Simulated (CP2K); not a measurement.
# doublet C3H5F+: levels of theory compared

Aim: a comparison of 3 runs (AM1, PM3, PM6) of doublet C3H5F+. 

The calculation is run with CP2K 2026.2.

3 further runs of the same task are left out: 1 that didn't finish, 2 set aside as unsound or not needed.

## 1. The molecule

C3H5F+: 9 atoms, total charge +1, spin state doublet. As SMILES of the parent species, `C=CCF`. The shape is that of a PBE0-D4/def2-TZVP optimisation. That shape belongs to the parent species and isn't relaxed for this state.

Bond lengths: C1–C2 1.324 Å, C2–C3 1.486 Å, C3–F4 1.387 Å, C1–H5 1.084 Å, C1–H6 1.086 Å, C2–H7 1.087 Å, C3–H8 1.096 Å, C3–H9 1.094 Å. Some angles: C1–C2–C3 123.6°, C2–C3–F4 110.3°, C1–C2–H7 120.6°, C3–C2–H7 115.9°, C2–C1–H5 121.7°, C2–C1–H6 121.3°, C2–C3–H8 111.1°, C2–C3–H9 111.2°, F4–C3–H8 106.9°, F4–C3–H9 108.2°.

## 2. A single-point energy at AM1 (run 1)

File molecule.xyz:

```xyz
9

C     -0.578000     1.122500    -0.608000
C      0.352500     0.215400    -0.353400
C      0.200500    -0.852800     0.668500
F      0.430500    -2.098200     0.102300
H     -0.422500     1.909200    -1.336700
H     -1.531700     1.114000    -0.089100
H      1.299800     0.230700    -0.886500
H      0.929800    -0.730800     1.477200
H     -0.806800    -0.852300     1.094700
```

File mol.inp:

```
&GLOBAL
    PROJECT_NAME mol
    RUN_TYPE ENERGY
    PRINT_LEVEL MEDIUM
&END GLOBAL

&FORCE_EVAL
    METHOD QUICKSTEP
    &DFT
        CHARGE 1
        MULTIPLICITY 2
        SPIN_POLARIZED T
        &QS
            METHOD AM1
            EPS_DEFAULT 1.0E-10
            &SE
                &COULOMB
                    CUTOFF [angstrom] 50
                    RC_RANGE [angstrom] 0
                &END COULOMB
                &EXCHANGE
                    CUTOFF [angstrom] 50
                    RC_RANGE [angstrom] 0
                &END EXCHANGE
            &END SE
        &END QS
        &POISSON
            PERIODIC NONE
            POISSON_SOLVER ANALYTIC
        &END POISSON
        &SCF
            SCF_GUESS ATOMIC
            EPS_SCF 1.0E-07
            MAX_SCF 100
            &DIAGONALIZATION
                ALGORITHM STANDARD
            &END DIAGONALIZATION
            &MIXING
                METHOD DIRECT_P_MIXING
                ALPHA 0.4
            &END MIXING
        &END SCF
        &PRINT
            &MOMENTS
                PERIODIC F
                REFERENCE COM
                MAX_MOMENT 1
            &END MOMENTS
            &MO ON
                ENERGIES T
                OCCUPATION_NUMBERS T
                NDIGITS 6
                &EACH
                    QS_SCF 0
                &END EACH
                ADD_LAST NUMERIC
            &END MO
            &HIRSHFELD OFF
            &END HIRSHFELD
        &END PRINT
    &END DFT
    # structure
    &SUBSYS
        # vacuum box
        &CELL
            ABC 14.8 16 14.8
            PERIODIC NONE
        &END CELL
        &TOPOLOGY
            COORD_FILE_NAME molecule.xyz
            COORD_FILE_FORMAT XYZ
            &CENTER_COORDINATES
            &END CENTER_COORDINATES
        &END TOPOLOGY
    &END SUBSYS
&END FORCE_EVAL
```

Started as:

```sh
$ OMP_NUM_THREADS=1 cp2k.psmp -i mol.inp > mol.out 2>&1
```

What it wrote:

```text
CP2K| version string:                                       CP2K version 2026.2
[...]
 GLOBAL| Method name                                                        CP2K
[...]
 GLOBAL| Run type                                                         ENERGY
[...]
                             - Atoms:                                          9
[...]
                             - Spherical basis functions:                     21
[...]
 Number of electrons:                                                         12
[...]
     1 P_Mix/Diag. 0.40E+00    0.0     0.37783718       -27.7165245030 -2.77E+01
[...]
    31 DIIS/Diag.  0.64E-07    0.0     0.00000008       -34.0825774730 -4.05E-13
  *** SCF run converged in    31 steps ***
  Core-core repulsion energy [eV]:                           1503.64250589165181
  Core Hamiltonian energy [eV]:                             -1471.03045689545843
  Two-electron integral energy [eV]:                        -1920.09229486804907
  Electronic energy [eV]:                                   -2431.07660432948296
  Total energy [eV]:                                         -927.43409843783127
  Atomic reference energy [eV]:                               936.06750332355830
  Heat of formation [kcal/mol]:                               199.09106209340686
[...]
 SE_DIPOLE| Moment [Debye]          1.09037040      -6.04544043       0.55554338
 SE_DIPOLE| Derivative [a.u.]       0.00000000       0.00000000       0.00000000
 ENERGY| Total FORCE_EVAL ( QS ) energy [hartree]            -34.082577472970961
[...]
```

Run time: 1.2 s. Hardware: 1 thread of AMD EPYC 7R43 (Zen 3), shared host; peak memory 0.21 GiB.

## 3. The energy at PM3 (run 2)

molecule.xyz is that of step 2.

File gas.inp:

```
&GLOBAL
  PROJECT_NAME gas
  RUN_TYPE ENERGY
  PRINT_LEVEL MEDIUM
&END

&FORCE_EVAL
  METHOD Quickstep
  &DFT
    CHARGE 1
    MULTIPLICITY 2
    UKS T
    &QS
      METHOD PM3
      EPS_DEFAULT 1.0E-10
      &SE
        &COULOMB
          CUTOFF [angstrom] 50
          RC_RANGE [angstrom] 0
        &END
        &EXCHANGE
          CUTOFF [angstrom] 50
          RC_RANGE [angstrom] 0
        &END
      &END
    &END
    &POISSON
      PERIODIC NONE
      POISSON_SOLVER ANALYTIC
    &END
    &SCF
      SCF_GUESS ATOMIC
      EPS_SCF 1.0E-07
      MAX_SCF 50
      &OT ON
        MINIMIZER DIIS
        PRECONDITIONER FULL_ALL
      &END
      &OUTER_SCF
        EPS_SCF 1.0E-07
        MAX_SCF 10
      &END
    &END
    &PRINT
      &MOMENTS
        PERIODIC F
        REFERENCE COM
        MAX_MOMENT 1
      &END
      &MO_CUBES
        NLUMO 3
        NHOMO -1
        WRITE_CUBE F
      &END
      &HIRSHFELD OFF
      &END
    &END
  &END
  &SUBSYS
    &CELL
      ABC [angstrom] 14.8 16 14.8
      PERIODIC NONE
    &END
    &TOPOLOGY
      COORD_FILE_NAME molecule.xyz
      COORD_FILE_FORMAT XYZ
      &CENTER_COORDINATES
      &END
    &END
  &END
&END
```

Started as:

```sh
$ OMP_NUM_THREADS=1 cp2k.psmp -i gas.inp -o gas.out
```

What it wrote:

```text
CP2K| version string:                                       CP2K version 2026.2
[...]
 GLOBAL| Method name                                                        CP2K
[...]
 GLOBAL| Run type                                                         ENERGY
[...]
                             - Atoms:                                          9
[...]
                             - Spherical basis functions:                     21
[...]
 Number of electrons:                                                         12
[...]
     1 OT DIIS     0.15E+00    0.0     0.22762349       -27.0690544363 -2.71E+01
[...]
     9 OT DIIS     0.15E+00    0.0     0.00000009       -31.6702705486 -2.01E-11
  *** SCF run converged in     9 steps ***
  Core-core repulsion energy [eV]:                           1452.31130624214711
  Core Hamiltonian energy [eV]:                             -1372.78904129993703
  Two-electron integral energy [eV]:                        -1882.62830736355113
  Electronic energy [eV]:                                   -2314.10319498171293
  Total energy [eV]:                                         -861.79188873956537
  Atomic reference energy [eV]:                               870.92092832355809
  Heat of formation [kcal/mol]:                               210.52067066547542
[...]
 SE_DIPOLE| Moment [Debye]          1.10858100      -6.15417231       0.67828087
 SE_DIPOLE| Derivative [a.u.]       0.00000000       0.00000000       0.00000000
 *** WARNING in qs_scf_post_se.F:140 :: Printing of MO cube files not ***
 *** implemented for Semi-Empirical method.                           ***
 ENERGY| Total FORCE_EVAL ( QS ) energy [hartree]            -31.670270548622824
[...]
```

Wall time 2.5 s (1 thread of AMD EPYC 7R43 (Zen 3), shared host); peak memory 0.21 GiB.

## 4. The energy at PM6 (run 3)

File molecule.inp:

```
&GLOBAL
  PROJECT_NAME molecule
  RUN_TYPE ENERGY
  PRINT_LEVEL MEDIUM
&END GLOBAL

&FORCE_EVAL
  METHOD Quickstep
  &DFT
    CHARGE 1
    MULTIPLICITY 2
    UKS T
    ! Quickstep
    &QS
      METHOD PM6
      EPS_DEFAULT 1.0E-10
      &SE
        &COULOMB
          CUTOFF [angstrom] 50
          RC_RANGE [angstrom] 0
        &END COULOMB
        &EXCHANGE
          CUTOFF [angstrom] 50
          RC_RANGE [angstrom] 0
        &END EXCHANGE
      &END SE
    &END QS
    &POISSON
      PERIODIC NONE
      POISSON_SOLVER ANALYTIC
    &END POISSON
    &SCF
      SCF_GUESS ATOMIC
      EPS_SCF 1.0E-07
      MAX_SCF 80
      ADDED_MOS 8
      &DIAGONALIZATION
        ALGORITHM STANDARD
      &END DIAGONALIZATION
      &MIXING
        METHOD DIRECT_P_MIXING
        ALPHA 0.4
      &END MIXING
    &END SCF
    ! extra output
    &PRINT
      &MOMENTS
        PERIODIC F
        REFERENCE COM
        MAX_MOMENT 1
      &END MOMENTS
      &MO ON
        ENERGIES T
        OCCUPATION_NUMBERS T
        NDIGITS 6
        &EACH
          QS_SCF 0
        &END EACH
        ADD_LAST NUMERIC
      &END MO
      &HIRSHFELD OFF
      &END HIRSHFELD
    &END PRINT
  &END DFT
  ! structure
  &SUBSYS
    ! vacuum box
    &CELL
      ABC 14.8 16 14.8
      PERIODIC NONE
    &END CELL
    &COORD
      UNIT bohr
      C     -1.0922617     2.1212176    -1.1489535
      C      0.6661285     0.4070470    -0.6678292
      C      0.3788901    -1.6115584     1.2632819
      F      0.8135271    -3.9650234     0.1933190
      H     -0.7984093     3.6078651    -2.5259969
      H     -2.8944935     2.1051549    -0.1683746
      H      2.4562660     0.4359598    -1.6752422
      H      1.7570674    -1.3810119     2.7915034
      H     -1.5246310    -1.6106136     2.0686832
    &END COORD
    &TOPOLOGY
      &CENTER_COORDINATES
      &END CENTER_COORDINATES
    &END TOPOLOGY
  &END SUBSYS
&END FORCE_EVAL
```

Started as:

```sh
$ OMP_NUM_THREADS=1 cp2k.psmp -i molecule.inp -o molecule.out
```

What it wrote:

```text
CP2K| version string:                                       CP2K version 2026.2
[...]
 GLOBAL| Method name                                                        CP2K
[...]
 GLOBAL| Run type                                                         ENERGY
[...]
                             - Atoms:                                          9
[...]
                             - Spherical basis functions:                     21
[...]
 Number of electrons:                                                         12
[...]
     1 P_Mix/Diag. 0.40E+00    0.0     0.36893288       -26.9091899952 -2.69E+01
[...]
    31 DIIS/Diag.  0.11E-06    0.0     0.00000008       -32.9115363130 -2.42E-13
  *** SCF run converged in    31 steps ***
  Core-core repulsion energy [eV]:                           1516.56480764580306
  Core Hamiltonian energy [eV]:                             -1439.70490208178489
  Two-electron integral energy [eV]:                        -1944.85670697232899
  Electronic energy [eV]:                                   -2412.13325556794916
  Total energy [eV]:                                         -895.56844792214622
  Atomic reference energy [eV]:                               904.34451732355808
  Heat of formation [kcal/mol]:                               202.38098424193151
[...]
 SE_DIPOLE| Moment [Debye]          0.96303467      -5.69454947       0.73069567
 SE_DIPOLE| Derivative [a.u.]       0.00000000       0.00000000       0.00000000
 ENERGY| Total FORCE_EVAL ( QS ) energy [hartree]            -32.911536313004106
[...]
```

It took 1.2 s on 1 thread of AMD EPYC 7R43 (Zen 3), shared host; peak memory 0.21 GiB.

## 5. All runs side by side

```csv
run,level,iteration cap,solver,energy (Eh),HOMO energy (eV),heat of formation (kcal/mol),wall time
1,AM1,100,DIAG,-34.082577,-17.53,199.1,1.2 s
2,PM3,50,OT,-31.670271,–,210.5,2.5 s
3,PM6,80,DIAG,-32.911536,-18.34,202.4,1.2 s
```

## 6. Results

| quantity | value |
| --- | --- |
| run 3: total energy | -32.91154 Eh |
| run 3: HOMO energy (highest over α and β) | -18.34 eV |
| run 3: LUMO energy (lowest over α and β) | -10.01 eV |
| run 3: heat of formation | 202.4 kcal/mol |

What this shows: Force-field and semi-empirical energies have zeros of their own, so their totals don't compare. All runs together took 4.9 s, the longest 2.5 s.
